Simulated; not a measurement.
in.yaml

```yaml
crystal:
  periodic: [false, false, false]
  atoms:
    - {symbol: C, position_ang: [0.084376, 0.005225, -1.913302]}
    - {symbol: Ge, position_ang: [-0.080498, 0.013599, -0.105709]}
    - {symbol: Cl, position_ang: [-0.003878, -0.018825, 2.019011]}
basis:
  gaussian: {orbitals: cc-pVDZ}
magnetization: {spin_polarized: true, initial_magnetization: 1}
hamiltonian: {xc: hf, pseudopotentials: {relativity: none}}
output: {forces: true, orbitals: {seedname: orbitals}}
```

```sh
$ dft run in.yaml --threads 1 --pin off --events-out ev --progress --plain --max-ram 2393MiB
```

Output:

```
656 factors; integrals over basis functions are off by at most 7.0e-4 eV
mean field evaluation 1: about -70000.6201 eV, gradient 1.2e1 eV
mean field evaluation 2: about -70000.6265 eV, gradient 1.2e1 eV
mean field evaluation 4: about -70001.6608 eV, gradient 2.2e0 eV
mean field evaluation 8: about -70001.7659 eV, gradient 6.2e-1 eV
mean field evaluation 16: about -70002.3752 eV, gradient 4.2e-5 eV
mean field evaluation 32: about -70000.2673 eV, gradient 1.2e1 eV
mean field evaluation 64: about -70002.3323 eV, gradient 9.5e-1 eV
mean field evaluation 96: about -70002.3388 eV, gradient 4.7e-1 eV
mean field evaluation 128: about -70001.6976 eV, gradient 2.1e0 eV
mean field evaluation 160: about -70002.3189 eV, gradient 5.1e-1 eV
mean field evaluation 192: about -70001.7410 eV, gradient 6.4e-1 eV
mean field evaluation 224: about -70002.3283 eV, gradient 3.1e-4 eV
mean field evaluation 256: about -70001.7706 eV, gradient 1.8e-2 eV
mean field evaluation 288: about -70002.0306 eV, gradient 1.8e0 eV
mean field evaluation 320: about -69993.1289 eV, gradient 8.8e0 eV
mean field -70002.37522948 eV, -2572.5398403694 hartree, gradient 3.3e-8 eV, S^2 1.801464; 9 other end points of the search recorded, 0 dependent functions left out
the calculation of the forces begins
reference -70002.37522948 eV, -2572.5398403694 hartree; 28, 27 occupied and 31, 32 virtual orbitals, 656 factors
Total energy: -70002.37522948 eV, -2572.5398403694 hartree
Atom 0 at     0.084376     0.005225    -1.913302 Å, force     0.598415    -0.074134    -2.015779 eV/Å
Atom 1 at    -0.080498     0.013599    -0.105709 Å, force    -0.998941     0.149506     0.688929 eV/Å
Atom 2 at    -0.003878    -0.018825     2.019011 Å, force     0.400526    -0.075373     1.326850 eV/Å
Dipole moment:    -0.019768     0.002024     0.110733 e Å
```

Forces (eV/Å):
```
C    0.598 -0.074 -2.016
Ge  -0.999  0.150  0.689
Cl   0.401 -0.075  1.327
```

Ran on 1 thread of Arm Neoverse V2, shared host: 12 s wall, 0.21 GiB peak host memory.
